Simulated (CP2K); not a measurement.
# BLYP-D3(BJ)/DZVP-MOLOPT-SR-GTH (core potential) run of C2H6Si (SMILES C[Si]C)

Aim: the energy change on altering one bond length of C2H6Si at BLYP-D3(BJ)/DZVP-MOLOPT-SR-GTH (core potential), from 2 runs. 

The calculation is run with CP2K 2026.2.

2 further runs of the same task are left out: 2 set aside as unsound or not needed. Runs told in other sessions of the task aren't counted.

### 1 The system as given

The species is C2H6Si (9 atoms), meant as a singlet with charge 0. As SMILES, `C[Si]C`. Geometry: relaxed at PBE0-D4/def2-TZVP.

Bond lengths: C1–Si2 1.896 Å, Si2–C3 1.896 Å, C1–H4 1.102 Å, C1–H5 1.091 Å, C1–H6 1.095 Å, C3–H7 1.095 Å, C3–H8 1.091 Å, C3–H9 1.102 Å. Some angles: C1–Si2–C3 97.8°, Si2–C1–H4 105.3°, Si2–C1–H5 113.7°, Si2–C1–H6 114.0°, Si2–C3–H7 113.9°, Si2–C3–H8 113.7°, Si2–C3–H9 105.3°, H4–C1–H5 107.1°, H4–C1–H6 106.4°, H5–C1–H6 109.8°.

### 2 A single-point energy at BLYP-D3(BJ)/DZVP-MOLOPT-SR-GTH (core potential)

Input file molecule.xyz:

```xyz
9

C     -0.527400     1.047300    -0.805300
Si     0.896800    -0.199700    -0.912800
C      0.601900    -1.069400     0.746000
H     -1.430700     0.480400    -1.082200
H     -0.439700     1.875000    -1.511000
H     -0.703500     1.436700     0.202600
H     -0.455600    -1.193000     1.001000
H      1.117900    -2.026600     0.837300
H      1.028800    -0.397000     1.507100
```

Input file run.inp:

```
&GLOBAL
 PROJECT_NAME run
 RUN_TYPE ENERGY
 PRINT_LEVEL MEDIUM
&END GLOBAL

&FORCE_EVAL
 METHOD QUICKSTEP
 &DFT
  BASIS_SET_FILE_NAME BASIS_MOLOPT
  POTENTIAL_FILE_NAME GTH_POTENTIALS
  # Quickstep
  &QS
   METHOD GPW
   EPS_DEFAULT 1.0E-10
  &END QS
  &MGRID
   CUTOFF 400
   REL_CUTOFF 50
   NGRIDS 4
  &END MGRID
  # cluster boundary conditions
  &POISSON
   PERIODIC NONE
   POISSON_SOLVER MULTIPOLE
  &END POISSON
  &SCF
   SCF_GUESS ATOMIC
   EPS_SCF 1.0E-06
   MAX_SCF 150
   ADDED_MOS 5
   &DIAGONALIZATION
    ALGORITHM STANDARD
   &END DIAGONALIZATION
   &MIXING
    METHOD BROYDEN_MIXING
    ALPHA 0.3
    NBUFFER 8
   &END MIXING
  &END SCF
  # exchange and correlation
  &XC
   &XC_FUNCTIONAL BLYP
   &END XC_FUNCTIONAL
   &VDW_POTENTIAL
    POTENTIAL_TYPE PAIR_POTENTIAL
    &PAIR_POTENTIAL
     TYPE DFTD3(BJ)
     PARAMETER_FILE_NAME dftd3.dat
     REFERENCE_FUNCTIONAL BLYP
     R_CUTOFF 15
    &END PAIR_POTENTIAL
   &END VDW_POTENTIAL
  &END XC
  &PRINT
   &MOMENTS
    PERIODIC F
    REFERENCE COM
    MAX_MOMENT 1
   &END MOMENTS
   &MO ON
    ENERGIES T
    OCCUPATION_NUMBERS T
    NDIGITS 6
    &EACH
     QS_SCF 0
    &END EACH
    ADD_LAST NUMERIC
   &END MO
   &HIRSHFELD OFF
   &END HIRSHFELD
  &END PRINT
 &END DFT
 &SUBSYS
  # box in angstrom
  &CELL
   ABC 9.5 10.9 10
   PERIODIC NONE
  &END CELL
  &TOPOLOGY
   COORD_FILE_NAME molecule.xyz
   COORD_FILE_FORMAT XYZ
   &CENTER_COORDINATES
   &END CENTER_COORDINATES
  &END TOPOLOGY
  &KIND C
   BASIS_SET DZVP-MOLOPT-SR-GTH-q4
   POTENTIAL GTH-BLYP-q4
  &END KIND
  &KIND Si
   BASIS_SET DZVP-MOLOPT-SR-GTH-q4
   POTENTIAL GTH-BLYP-q4
  &END KIND
  &KIND H
   BASIS_SET DZVP-MOLOPT-SR-GTH-q1
   POTENTIAL GTH-BLYP-q1
  &END KIND
 &END SUBSYS
&END FORCE_EVAL
```

The run is started by

```bash
$ OMP_NUM_THREADS=1 cp2k.psmp -i run.inp -o run.out
```

The program printed:

```text
CP2K| version string:                                       CP2K version 2026.2
[...]
 GLOBAL| Method name                                                        CP2K
[...]
 GLOBAL| Run type                                                         ENERGY
[...]
 DFT| Spin restricted Kohn-Sham (RKS) calculation                            RKS
 DFT| Multiplicity                                                             1
[...]
 DFT| Charge                                                                   0
[...]
 FUNCTIONAL| BECKE88:
 FUNCTIONAL| LYP:
[...]
 QS| Method:                                                                 GPW
[...]
 QS| Density cutoff [a.u.]:                                                200.0
[...]
 QS| Relative density cutoff [a.u.]:                                        25.0
[...]
                             - Atoms:                                          9
[...]
                             - Spherical basis functions:                     69
[...]
 Number of electrons:                                                         18
[...]
     1 NoMix/Diag. 0.30E+00    2.0     0.86110492       -17.7904405132 -1.78E+01
[...]
    18 Broy./Diag. 0.30E+00    2.2     0.00000074       -18.7338729759 -6.29E-07
  *** SCF run converged in    18 steps ***
[...]
  Overlap energy of the core charge distribution:               0.00000157156848
  Self energy of the core charge distribution:                -45.42281429683207
  Core Hamiltonian energy:                                     13.65708040424424
  Hartree energy:                                              19.78401430972310
  Exchange-correlation energy:                                 -6.73890529834736
  Dispersion energy:                                           -0.01324966624609
  Total energy:                                               -18.73387297588970
[...]
                     Mulliken Population Analysis
 #  Atom  Element  Kind  Atomic population                           Net charge
       1     C        1          4.370291                             -0.370291
       2     Si       2          3.663092                              0.336908
       3     C        1          4.370239                             -0.370239
       4     H        3          0.928295                              0.071705
       5     H        3          0.938264                              0.061736
       6     H        3          0.931626                              0.068374
       7     H        3          0.931331                              0.068669
       8     H        3          0.938287                              0.061713
       9     H        3          0.928575                              0.071425
 # Total charge                             18.000000                 -0.000000
[...]
  Dipole moment [Debye]
    X= -0.6524620E+00 Y=  0.1357402E+00 Z=  0.6573311E+00  Total=      0.9360643
 ENERGY| Total FORCE_EVAL ( QS ) energy [hartree]            -18.733872975889700
[...]
```

Run time: 40 s. Hardware: 1 thread of Intel Xeon Platinum 8488C (Sapphire Rapids), shared host; peak memory 1.5 GiB.

### 3 The distorted shape, same level

Input file qs.inp:

```
&GLOBAL
   PROJECT qs
   RUN_TYPE ENERGY
   PRINT_LEVEL MEDIUM
&END GLOBAL

&FORCE_EVAL
   METHOD QS
   &DFT
      BASIS_SET_FILE_NAME BASIS_MOLOPT
      POTENTIAL_FILE_NAME GTH_POTENTIALS
      CHARGE 0
      MULTIPLICITY 1
      &QS
         METHOD GPW
         EPS_DEFAULT 1.0E-10
      &END QS
      &MGRID
         CUTOFF 400
         REL_CUTOFF 50
         NGRIDS 4
      &END MGRID
      &POISSON
         PERIODIC NONE
         POISSON_SOLVER MULTIPOLE
      &END POISSON
      &SCF
         SCF_GUESS ATOMIC
         EPS_SCF 1.0E-06
         MAX_SCF 150
         ADDED_MOS 10
         &DIAGONALIZATION
            ALGORITHM STANDARD
         &END DIAGONALIZATION
         &MIXING
            METHOD PULAY_MIXING
            ALPHA 0.2
            NBUFFER 4
         &END MIXING
      &END SCF
      &XC
         &XC_FUNCTIONAL BLYP
         &END XC_FUNCTIONAL
         &VDW_POTENTIAL
            POTENTIAL_TYPE PAIR_POTENTIAL
            &PAIR_POTENTIAL
               TYPE DFTD3(BJ)
               PARAMETER_FILE_NAME dftd3.dat
               REFERENCE_FUNCTIONAL BLYP
               R_CUTOFF 15
            &END PAIR_POTENTIAL
         &END VDW_POTENTIAL
      &END XC
      &PRINT
         &MOMENTS
            PERIODIC F
            REFERENCE COM
            MAX_MOMENT 1
         &END MOMENTS
         &MO ON
            ENERGIES T
            OCCUPATION_NUMBERS T
            NDIGITS 6
            &EACH
               QS_SCF 0
            &END EACH
            ADD_LAST NUMERIC
         &END MO
         &HIRSHFELD OFF
         &END HIRSHFELD
      &END PRINT
   &END DFT
   &SUBSYS
      &CELL
         ABC [angstrom] 9.6 10.9 10.2
         PERIODIC NONE
      &END CELL
      &COORD
         C     -0.655451     0.845610    -1.033597
         Si     0.768749    -0.401390    -1.141097
         C      0.473849    -1.271090     0.517703
         H     -1.558751     0.278710    -1.310497
         H     -0.567751     1.673310    -1.739297
         H     -0.831551     1.235010    -0.025697
         H     -0.583651    -1.394690     0.772703
         H      0.989849    -2.228290     0.609003
         H      1.028800    -0.397000     1.507100
      &END COORD
      &TOPOLOGY
         &CENTER_COORDINATES
         &END CENTER_COORDINATES
      &END TOPOLOGY
      &KIND C
         BASIS_SET DZVP-MOLOPT-SR-GTH-q4
         POTENTIAL GTH-BLYP-q4
      &END KIND
      &KIND Si
         BASIS_SET DZVP-MOLOPT-SR-GTH-q4
         POTENTIAL GTH-BLYP-q4
      &END KIND
      &KIND H
         BASIS_SET DZVP-MOLOPT-SR-GTH-q1
         POTENTIAL GTH-BLYP-q1
      &END KIND
   &END SUBSYS
&END FORCE_EVAL
```

The run is started by

```bash
$ OMP_NUM_THREADS=1 cp2k.psmp qs.inp > qs.out
```

The program printed (excerpt; [...] marks lines left out):

```text
CP2K| version string:                                       CP2K version 2026.2
[...]
 GLOBAL| Method name                                                        CP2K
[...]
 GLOBAL| Run type                                                         ENERGY
[...]
 DFT| Spin restricted Kohn-Sham (RKS) calculation                            RKS
 DFT| Multiplicity                                                             1
[...]
 DFT| Charge                                                                   0
[...]
 FUNCTIONAL| BECKE88:
 FUNCTIONAL| LYP:
[...]
 QS| Method:                                                                 GPW
[...]
 QS| Density cutoff [a.u.]:                                                200.0
[...]
 QS| Relative density cutoff [a.u.]:                                        25.0
[...]
                             - Atoms:                                          9
[...]
                             - Spherical basis functions:                     69
[...]
 Number of electrons:                                                         18
[...]
     1 NoMix/Diag. 0.20E+00    1.8     0.86089770       -17.7302996857 -1.77E+01
[...]
    21 Pulay/Diag. 0.20E+00    1.7     0.00000088       -18.6994882752 -6.67E-06
  *** SCF run converged in    21 steps ***
[...]
  Overlap energy of the core charge distribution:               0.00000134908387
  Self energy of the core charge distribution:                -45.42281429683207
  Core Hamiltonian energy:                                     13.46104082797211
  Hartree energy:                                              19.93990476513535
  Exchange-correlation energy:                                 -6.66362429890346
  Dispersion energy:                                           -0.01399662164785
  Total energy:                                               -18.69948827519206
[...]
                     Mulliken Population Analysis
 #  Atom  Element  Kind  Atomic population                           Net charge
       1     C        1          4.370744                             -0.370744
       2     Si       2          3.699052                              0.300948
       3     C        1          4.388968                             -0.388968
[...]
  Dipole moment [Debye]
    X= -0.6300193E+00 Y=  0.1108969E+00 Z=  0.7615742E+00  Total=      0.9945942
 ENERGY| Total FORCE_EVAL ( QS ) energy [hartree]            -18.699488275192063
[...]
```

It took 41 s on 1 thread of Intel Xeon Platinum 8488C (Sapphire Rapids), shared host; peak memory 1.2 GiB.

### 4 Summary of results

At BLYP-D3(BJ)/DZVP-MOLOPT-SR-GTH (core potential):

| quantity | value |
| --- | --- |
| first shape: total energy | -18.73387 Eh |
| first shape: dipole moment | 0.94 D |
| first shape: HOMO energy | -4.32 eV |
| first shape: LUMO energy | -2.36 eV |
| first shape: HOMO–LUMO gap | 1.96 eV |
| first shape: dispersion energy | -34.79 kJ/mol |
| distorted shape: total energy | -18.69949 Eh |
| distorted shape: dipole moment | 0.99 D |
| distorted shape: HOMO energy | -4.31 eV |
| distorted shape: LUMO energy | -2.33 eV |
| distorted shape: HOMO–LUMO gap | 1.98 eV |
| distorted shape: dispersion energy | -36.75 kJ/mol |
| energy change with the C3–H9 bond stretched from 1.102 to 1.432 Å | 0.936 eV |

What this shows: With the C3–H9 bond stretched from 1.102 to 1.432 Å the energy rises by 0.94 eV (90.3 kJ/mol). The first shape isn't relaxed at this level, so the change isn't measured from a minimum.
